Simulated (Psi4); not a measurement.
**doublet C5H10O+: levels of theory compared**

Wanted: a comparison of 3 runs (UHF/3-21G, UHSE06/6-31G*, UB3LYP/6-31G*) of doublet C5H10O+. 

Program for the calculation: Psi4 1.11.

## 1. The molecule

C5H10O+ has 16 atoms, charge +1, and is taken as a doublet. As SMILES of the parent species, `C1CCOCC1`. Geometry: relaxed at PBE0-D4/def2-TZVP. This is one conformer, not always the lowest. That shape belongs to the parent species and isn't relaxed for this state.

Bond lengths: C1–C2 1.523 Å, C2–C3 1.518 Å, C3–O4 1.409 Å, O4–C5 1.409 Å, C1–C6 1.523 Å, C5–C6 1.518 Å, C1–H7 1.097 Å, C1–H8 1.093 Å, C2–H9 1.094 Å, C2–H10 1.095 Å, C3–H11 1.103 Å, C3–H12 1.092 Å, C5–H13 1.103 Å, C5–H14 1.092 Å, C6–H15 1.094 Å, C6–H16 1.095 Å. Some angles: C1–C2–C3 110.1°, C2–C1–C6 109.9°, C2–C3–O4 111.9°, C3–O4–C5 111.9°, O4–C5–C6 111.9°, C1–C6–C5 110.1°, C1–C2–H9 111.1°, C1–C2–H10 109.8°, C3–C2–H9 109.6°, C3–C2–H10 108.8°.

## 2. Energy and forces at UHF/3-21G (run 1)

job.inp reads:

```
memory 2200 mb

molecule {
  1 2
  C     -0.135890     0.977550     0.755900
  C     -1.307710     0.402510    -0.028210
  C     -1.037740    -1.048650    -0.381040
  O      0.169440    -1.202150    -1.092230
  C      1.278580    -0.752330    -0.347840
  C      1.164570     0.718780     0.007220
  H     -0.088090     0.493660     1.739630
  H     -0.275260     2.046560     0.938130
  H     -2.238200     0.474570     0.543310
  H     -1.449450     0.969920    -0.954400
  H     -1.003230    -1.654520     0.540250
  H     -1.823930    -1.456200    -1.019980
  H      1.371700    -1.350700     0.574290
  H      2.159730    -0.946580    -0.962880
  H      2.030470     1.020640     0.604490
  H      1.185000     1.306940    -0.916650
  units angstrom
  symmetry c1
  no_reorient
  no_com
}

set basis 3-21G
set reference uhf
set puream true
set e_convergence 1e-09
set d_convergence 1e-08
set scf_type pk
set maxiter 100

e_tot, wfn = gradient('hf', return_wfn=True)
oeprop(wfn, 'MAYER_INDICES', 'DIPOLE', 'QUADRUPOLE')
```

On the command line:

```sh
$ psi4 job.inp job.out -n 1
```

job.out:

```text
[...]
  Running in c1 symmetry.
[...]
  Nuclear repulsion =  261.391276086699577
[...]
  Multiplicity = 2
[...]
  Nalpha       = 24
  Nbeta        = 23
[...]
    Number of basis functions: 74
[...]
   @UHF iter   1:  -268.10176013658372   -2.57911e-01   4.50213e-03 ADIIS/DIIS
[...]
   @UHF iter  19:  -268.21881459059659   -1.70530e-12   5.49220e-09 DIIS
[...]
   @S^2 Observed:                7.612146504E-01
[...]
    Orbital Energies [Eh]
    ---------------------
    Alpha Occupied:
       1A    -20.896584     2A    -11.459548     3A    -11.458953
       4A    -11.373982     5A    -11.373459     6A    -11.350789
       7A     -1.795029     8A     -1.305310     9A     -1.288018
      10A     -1.116287    11A     -1.113069    12A     -1.052565
      13A     -0.986421    14A     -0.927162    15A     -0.919676
      16A     -0.830040    17A     -0.812679    18A     -0.802386
      19A     -0.765932    20A     -0.752208    21A     -0.711354
      22A     -0.663495    23A     -0.660349    24A     -0.654208
    Alpha Virtual:
      25A      0.052071    26A      0.087064    27A      0.087546
[...]
  @UHF Final Energy:  -268.21881459059659
   => Energetics <=
    Nuclear Repulsion Energy =            261.3912760866995768
    One-Electron Energy =                -870.3512188604414632
    Two-Electron Energy =                 340.7411281831452925
    Total Energy =                       -268.2188145905965939
  UHF NO Occupations:
  HONO-2 :   22  A 1.9986162
  HONO-1 :   23  A 1.9978259
[...]
  -Total Gradient:
     Atom            X                  Y                   Z
    ------   -----------------  -----------------  -----------------
       1        0.001064584137    -0.005684008929    -0.023639865083
       2        0.004463992508    -0.028008119934     0.009948037404
       3        0.088446947852     0.033743291092    -0.018701049360
       4       -0.001007881070     0.005454919455     0.021511175701
       5       -0.093526637557     0.010463750254    -0.021308155190
       6        0.002454311555    -0.028267907241     0.009919579759
       7        0.000416643864    -0.003965485539     0.006268505570
       8       -0.001021023126     0.007563180533     0.003698753307
       9       -0.006819832037     0.007117190183     0.005549918461
      10        0.000244897995     0.003497500654    -0.006828720097
      11       -0.009548788481    -0.005753935307     0.011731725944
      12       -0.008823536398    -0.003620739446    -0.004647916452
[...]
```

Wall time 4.2 s (1 thread of Intel Xeon Platinum 8559C (Emerald Rapids), shared host); peak memory 0.24 GiB.

## 3. A single-point energy at UHSE06/6-31G(d) (spherical functions) (run 2)

calc.inp reads:

```
memory 2.2 GB

molecule {
  1 2
  C     -0.135890     0.977550     0.755900
  C     -1.307710     0.402510    -0.028210
  C     -1.037740    -1.048650    -0.381040
  O      0.169440    -1.202150    -1.092230
  C      1.278580    -0.752330    -0.347840
  C      1.164570     0.718780     0.007220
  H     -0.088090     0.493660     1.739630
  H     -0.275260     2.046560     0.938130
  H     -2.238200     0.474570     0.543310
  H     -1.449450     0.969920    -0.954400
  H     -1.003230    -1.654520     0.540250
  H     -1.823930    -1.456200    -1.019980
  H      1.371700    -1.350700     0.574290
  H      2.159730    -0.946580    -0.962880
  H      2.030470     1.020640     0.604490
  H      1.185000     1.306940    -0.916650
  symmetry c1
}

set basis 6-31G*
set reference uks
set puream true
set e_convergence 1e-09
set d_convergence 1e-08
set scf_type pk
set dft_radial_points 99
set dft_spherical_points 590
set maxiter 100

result, w = energy('hse06', return_wfn=True)
oeprop(w, 'LOWDIN_CHARGES', 'QUADRUPOLE', 'MAYER_INDICES')
print_variables()
```

On the command line:

```sh
$ psi4 calc.inp calc.out -n 1
```

calc.out:

```text
[...]
  Running in c1 symmetry.
[...]
  Nuclear repulsion =  261.391276086699577
[...]
  Multiplicity = 2
[...]
  Nalpha       = 24
  Nbeta        = 23
[...]
    Number of basis functions: 104
[...]
   @UKS iter   1:  -270.88317740244923    1.51935e-01   6.60050e-03 DIIS/ADIIS
[...]
   @UKS iter  16:  -271.13520615453541   -3.09797e-11   8.84566e-09 DIIS
[...]
   @S^2 Observed:                7.541342457E-01
[...]
    Orbital Energies [Eh]
    ---------------------
    Alpha Occupied:
       1A    -19.558245     2A    -10.489766     3A    -10.489742
       4A    -10.423242     5A    -10.423210     6A    -10.404511
       7A     -1.366335     8A     -1.027456     9A     -1.012007
      10A     -0.872182    11A     -0.872009    12A     -0.792904
      13A     -0.745102    14A     -0.721660    15A     -0.698757
      16A     -0.652554    17A     -0.641681    18A     -0.623062
      19A     -0.609011    20A     -0.566228    21A     -0.561821
      22A     -0.527212    23A     -0.520502    24A     -0.518431
    Alpha Virtual:
      25A     -0.117916    26A     -0.086006    27A     -0.080371
[...]
  @UKS Final Energy:  -271.13520615453541
   => Energetics <=
    Nuclear Repulsion Energy =            261.3912760866995768
    One-Electron Energy =                -873.7731924881019268
    Two-Electron Energy =                 371.5067083474589822
    DFT Exchange-Correlation Energy =     -30.2599981005920178
    Empirical Dispersion Energy =           0.0000000000000000
    VV10 Nonlocal Energy =                  0.0000000000000000
    Total Energy =                       -271.1352061545354104
[...]
 Multipole Moments:
 ------------------------------------------------------------------------------------
     Multipole            Electronic (a.u.)      Nuclear  (a.u.)        Total (a.u.)
 ------------------------------------------------------------------------------------
 L = 1.  Multiply by 2.5417464519 to convert [e a0] to [Debye]
 Dipole X            :          0.3673315           -0.3532148            0.0141167
 Dipole Y            :         -2.5990745            2.4484875           -0.1505871
 Dipole Z            :         -2.4306495            2.7895883            0.3589388
 Magnitude           :                                                    0.3895033
 L = 2.  Multiply by 1.3450342976 to convert [e a0^2] to [Debye ang]
 Quadrupole XX       :       -227.1343572          209.2242740          -17.9100833
 Quadrupole XY       :         -4.2414091            4.6390273            0.3976182
[...]
```

Wall time 2.1 min (1 thread of Intel Xeon Platinum 8559C (Emerald Rapids), shared host); peak memory 1.2 GiB.

## 4. Energy and gradient at UB3LYP/6-31G(d) (Cartesian functions) (run 3)

c5h10o.py reads:

```python
import psi4

psi4.set_memory('2200 MB')
psi4.set_num_threads(1)
psi4.set_output_file('psi4.out', False)

m = psi4.geometry("""
1 2
C     -0.135890     0.977550     0.755900
C     -1.307710     0.402510    -0.028210
C     -1.037740    -1.048650    -0.381040
O      0.169440    -1.202150    -1.092230
C      1.278580    -0.752330    -0.347840
C      1.164570     0.718780     0.007220
H     -0.088090     0.493660     1.739630
H     -0.275260     2.046560     0.938130
H     -2.238200     0.474570     0.543310
H     -1.449450     0.969920    -0.954400
H     -1.003230    -1.654520     0.540250
H     -1.823930    -1.456200    -1.019980
H      1.371700    -1.350700     0.574290
H      2.159730    -0.946580    -0.962880
H      2.030470     1.020640     0.604490
H      1.185000     1.306940    -0.916650
symmetry c1
""")

psi4.set_options({
    'reference': 'uks',
    'puream': False,
    'e_convergence': 1e-09,
    'd_convergence': 1e-08,
    'scf_type': 'pk',
    'dft_radial_points': 99,
    'dft_spherical_points': 590,
    'maxiter': 100,
})

result, w = psi4.gradient('b3lyp/6-31G*', return_wfn=True)
psi4.oeprop(w, 'LOWDIN_CHARGES', 'MAYER_INDICES', 'MULLIKEN_CHARGES')
print('gradient / Eh bohr^-1')
print(result.np.round(6))
print(f'energy = {w.energy():.10f} Eh')
```

On the command line:

```sh
$ python c5h10o.py
```

psi4.out:

```text
[...]
  Running in c1 symmetry.
[...]
  Nuclear repulsion =  261.391276086699577
[...]
  Multiplicity = 2
[...]
  Nalpha       = 24
  Nbeta        = 23
[...]
    Number of basis functions: 110
[...]
   @UKS iter   1:  -271.15843105261325    1.11313e-01   6.62475e-03 DIIS/ADIIS
[...]
   @UKS iter  16:  -271.43610636849621   -1.25056e-12   7.92555e-09 DIIS
[...]
   @S^2 Observed:                7.534910958E-01
[...]
  @UKS Final Energy:  -271.43610636849621
   => Energetics <=
    Nuclear Repulsion Energy =            261.3912760866995768
    One-Electron Energy =                -873.7805132992291419
    Two-Electron Energy =                 372.6427790987227695
    DFT Exchange-Correlation Energy =     -31.6896482546894234
    Empirical Dispersion Energy =           0.0000000000000000
    VV10 Nonlocal Energy =                  0.0000000000000000
    Total Energy =                       -271.4361063684962119
[...]
 Multipole Moments:
 ------------------------------------------------------------------------------------
     Multipole            Electronic (a.u.)      Nuclear  (a.u.)        Total (a.u.)
 ------------------------------------------------------------------------------------
 L = 1.  Multiply by 2.5417464519 to convert [e a0] to [Debye]
 Dipole X            :          0.3636168           -0.3532148            0.0104021
 Dipole Y            :         -2.5713402            2.4484875           -0.1228527
 Dipole Z            :         -2.4190091            2.7895883            0.3705791
 Magnitude           :                                                    0.3905508
[...]
  -Total Gradient:
     Atom            X                  Y                   Z
    ------   -----------------  -----------------  -----------------
       1       -0.002325567898     0.018664572953    -0.004428143123
       2       -0.000420630023    -0.039429708028    -0.003562597258
       3        0.020381587874     0.040408353497     0.006230269704
       4        0.002319331130    -0.016856652347    -0.011449065354
       5       -0.030061076330     0.033954887516     0.005507523280
       6        0.010434648527    -0.038043367673    -0.003405838560
       7        0.000311996901    -0.002226926139    -0.001935535575
       8        0.000671381452    -0.005587240582     0.003002564715
       9        0.001909372577     0.007033407689     0.001424573267
      10        0.001808252926     0.001696188519     0.001756805545
      11       -0.005071734441    -0.003053798720    -0.000493734479
      12       -0.000961802518    -0.001330479012     0.002311842139
[...]
```

Standard output:

```text
gradient / Eh bohr^-1
[[-0.002326  0.018665 -0.004428]
 [-0.000421 -0.03943  -0.003563]
 [ 0.020382  0.040408  0.00623 ]
 [ 0.002319 -0.016857 -0.011449]
 [-0.030061  0.033955  0.005508]
 [ 0.010435 -0.038043 -0.003406]
 [ 0.000312 -0.002227 -0.001936]
 [ 0.000671 -0.005587  0.003003]
 [ 0.001909  0.007033  0.001425]
 [ 0.001808  0.001696  0.001757]
 [-0.005072 -0.003054 -0.000494]
 [-0.000962 -0.00133   0.002312]
 [ 0.005689 -0.001677 -0.00034 ]
 [ 0.0012   -0.001053  0.002344]
 [-0.003659  0.00632   0.001344]
 [-0.002226  0.001182  0.001695]]
energy = -271.4361063685 Eh
```

It took 72 s on 1 thread of Intel Xeon Platinum 8559C (Emerald Rapids), shared host; peak memory 0.96 GiB.

## 5. Overview of the runs

```tsv
run	level	task	integration grid	energy (Eh)	HOMO energy (eV)	LUMO energy (eV)	⟨S²⟩	wall time
1	UHF/3-21G	gradient	–	-268.218815	-17.75	-5.61	0.761	4.2 s
2	UHSE06/6-31G* (spherical functions)	energy	99 radial × 590 angular	-271.135206	-14.04	-11.66	0.754	2.1 min
3	UB3LYP/6-31G* (Cartesian functions)	gradient	99 radial × 590 angular	-271.436106	-14.24	-11.52	0.753	72 s
```

## 6. Summary of results

| quantity | value |
| --- | --- |
| run 3: total energy | -271.43611 Eh |
| run 3: HOMO energy (highest over α and β) | -14.24 eV |
| run 3: LUMO energy (lowest over α and β) | -11.52 eV |
| run 3: ⟨S²⟩ | 0.753 |
| run 3: largest force on an atom | 2.349 eV/Å |

**Reading.** Totals of different functionals can't be ranked against each other. All runs together took 3.4 min, the longest 2.1 min.
